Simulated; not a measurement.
## How the surface energy of the (100) face of diamond-structure Ge moves with the method

No measured value is used here.

```tsv
level (code)	value (J/m²)
LDA	1.73
PBE	1.41
PBEsol	1.61
r²SCAN	1.71
HSE06	1.74
```

Computed faces are unreconstructed (1×1). The HSE06 slab has 8 atomic layers and the others 12, so small differences between HSE06 and the other levels may come from the slab's thickness. Bulk Ge is a semiconductor, but the dangling bonds of this unreconstructed face can make the slab metallic, and exact exchange on metals is sensitive to the k mesh and can open a false gap. Values are at the level's own equilibrium cell; HSE06 at the r²SCAN cell. The program's density-functional and Hartree–Fock values are scalar-relativistic unless marked +SOC, with PAW data made under PBE.

The program is a first-principles code.
